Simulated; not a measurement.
Geometry (Å), basis def2-TZVPD:
```xyz
5

C      0.66635    -0.08229     0.02948
C     -0.57465     0.07097    -0.02543
H      1.73846    -0.21469     0.07692
H     -1.02216     1.01800    -0.36526
H     -1.26653    -0.73536     0.26399
```

Output of a run of the program:

```
Functional definition: wB97M-V
integrals: 0.02 GiB planned
501 factors; their error is unknown
integrals: 0.06 GiB planned
202 factors; integrals over basis functions are off by at most 2.3e-5 eV
mean field: 0.31 GiB planned
mean field evaluation 1: about -2106.1089 eV, gradient 4.7e1 eV
mean field evaluation 2: about -2108.7506 eV, gradient 3.1e1 eV
mean field evaluation 4: about -2110.8510 eV, gradient 1.5e0 eV
mean field evaluation 8: about -2110.8442 eV, gradient 5.0e-2 eV
mean field -2110.84418258 eV, -77.5720929283 hartree, gradient 2.3e-5 eV, S^2 0.000000; 0 other end points of the search recorded, 0 dependent functions left out
the calculation of the forces begins
reference -2110.84421595 eV, -77.5720941545 hartree; 7, 7 occupied and 94, 94 virtual orbitals, 501 factors
Total energy: -2110.84421595 eV, -77.5720941545 hartree
Atom 0 at     0.666351    -0.082290     0.029485 Å, force    -0.114914     0.014191    -0.005085 eV/Å
Atom 1 at    -0.574647     0.070965    -0.025427 Å, force    -0.031804     0.003928    -0.001407 eV/Å
Atom 2 at     1.738461    -0.214690     0.076924 Å, force     0.002469    -0.000305     0.000109 eV/Å
Atom 3 at    -1.022157     1.017998    -0.365259 Å, force     0.070140    -0.023143     0.008300 eV/Å
Atom 4 at    -1.266529    -0.735359     0.263989 Å, force     0.074109     0.005329    -0.001918 eV/Å
Dipole moment:     0.122880    -0.015175     0.005437 e Å
```

Write an input that produces this run.

One answer among several that fit: 
Input:
```yaml
crystal:
  periodic: [false, false, false]
  atoms:
    - {symbol: C, position_ang: [0.66635149, -0.08229039, 0.02948477]}
    - {symbol: C, position_ang: [-0.57464739, 0.07096549, -0.02542704]}
    - {symbol: H, position_ang: [1.73846136, -0.21468951, 0.07692356]}
    - {symbol: H, position_ang: [-1.02215701, 1.01799782, -0.36525859]}
    - {symbol: H, position_ang: [-1.26652897, -0.73535889, 0.26398866]}
basis:
  gaussian:
    orbitals: def2-TZVPD
hamiltonian:
  xc: {name: wB97M-V}
total_charge: 1
output: {forces: true}
```
